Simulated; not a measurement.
Wurtzite ZnSe (metastable phase), treated with r²SCAN+rVV10 (plane waves, PAW).

Run with plane-wave cutoff 560 eV, 12×12×6 k mesh (along the axes of the cell as run), Fermi–Dirac smearing 0.01 eV, scalar-relativistic PAW data made under PBE.

Response to compression and expansion:

Shape and atoms are relaxed at each volume.

| V (Å³/atom) | P (GPa) | direct gap at Γ (eV) | c (Å) | a (Å) |
|---|---|---|---|---|
| 21.550 | 3.02 | 2.107 | 6.463 | 3.924 |
| 21.999 | 1.43 | 2.017 | 6.504 | 3.953 |
| 22.448 | 0.00 | 1.930 | 6.545 | 3.980 |
| 22.897 | -1.28 | 1.844 | 6.585 | 4.007 |
| 23.346 | -2.43 | 1.762 | 6.626 | 4.034 |

A straight line through the gaps at Γ against ln V gives a volume deformation potential dE_g(Γ)/d ln V of -4.3 eV: the gap at Γ widens under compression.

Note: the bulk modulus comes from volumes at which shape and atoms were relaxed.

Spin–orbit coupling is not included.

The program is a first-principles code.
